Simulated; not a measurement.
Input file:

```yaml
crystal:
  periodic: [false, false, false]
  atoms:
    - {symbol: Si, position_ang: [0.000000, 0.000000, 1.638100]}
    - {symbol: O, position_ang: [0.000000, 0.000000, 0.000000]}
    - {symbol: Si, position_ang: [0.000000, 0.000000, -1.638100]}
basis:
  gaussian: {orbitals: STO-3G}
magnetization: {spin_polarized: false, initial_magnetization: 4}
correlation: {method: fci, electrons: outside_noble_gas}
```

```sh
$ dft run in.yaml --threads 1 --pin off --events-out ev --progress --plain --max-ram 2393MiB
```

(1) Roughly how long does this take on 1 thread of Arm Neoverse V2, shared host, and how much host memory?

```
394 factors; integrals over basis functions are off by at most 2.5e-8 eV
mean field evaluation 1: about -17543.9613 eV, gradient 1.2e1 eV
mean field evaluation 2: about -17544.0233 eV, gradient 1.2e1 eV
mean field evaluation 4: about -17544.6400 eV, gradient 1.1e0 eV
mean field evaluation 8: about -17544.6520 eV, gradient 1.5e-2 eV
mean field evaluation 16: about -17545.4569 eV, gradient 2.7e0 eV
mean field evaluation 32: about -17544.7044 eV, gradient 2.8e0 eV
mean field evaluation 64: about -17544.6532 eV, gradient 1.5e-1 eV
mean field evaluation 96: about -17544.7418 eV, gradient 4.5e-1 eV
mean field evaluation 128: about -17542.4790 eV, gradient 1.8e0 eV
mean field evaluation 160: about -17543.2462 eV, gradient 3.4e-1 eV
mean field evaluation 192: about -17544.6520 eV, gradient 8.7e-7 eV
mean field -17546.09489150 eV, -644.8070940925 hartree, gradient 7.3e-6 eV, S^2 6.000000; 13 other end points of the search recorded, 0 dependent functions left out
mean field evaluation 224: about -17544.6146 eV, gradient 3.1e0 eV
mean field evaluation 256: about -17544.8905 eV, gradient 6.5e-4 eV
mean field evaluation 288: about -17544.7383 eV, gradient 3.2e-5 eV
determinant -17544.73828393 eV, -644.7572396836 hartree, with singles and doubles -17546.70024906 eV, -644.8293405722 hartree
determinant -17544.65197355 eV, -644.7540678359 hartree, with singles and doubles -17548.69448074 eV, -644.9026272349 hartree
determinant -17544.39871760 eV, -644.7447608514 hartree, with singles and doubles -17546.24962500 eV, -644.8127804437 hartree
determinant -17542.46534090 eV, -644.6737105679 hartree, with singles and doubles -17547.36781403 eV, -644.8538731325 hartree
11 core orbitals not correlated: weight in the atoms' cores, before any rotation towards them, 1.000 or more for the frozen orbitals, at most 0.000 for the correlated occupied ones
reference -17544.73828393 eV, -644.7572396836 hartree; 9, 5 occupied and 3, 7 virtual orbitals, 394 factors
state -17549.01580874 eV, -644.9144358212 hartree
11 core orbitals not correlated: weight in the atoms' cores, before any rotation towards them, 1.000 or more for the frozen orbitals, at most 0.000 for the correlated occupied ones
state -17549.01658371 eV, -644.9144643007 hartree
Total energy: -17549.01658371 eV, -644.9144643007 hartree
```

Natural occupations: 1.9929 1.9813 1.9676 1.9381 1.8401 1.1244 1.0122 1.0053 0.8758 0.2056 0.0294 0.0273.

## Answers

(1) 3.2 s wall and 0.08 GiB.
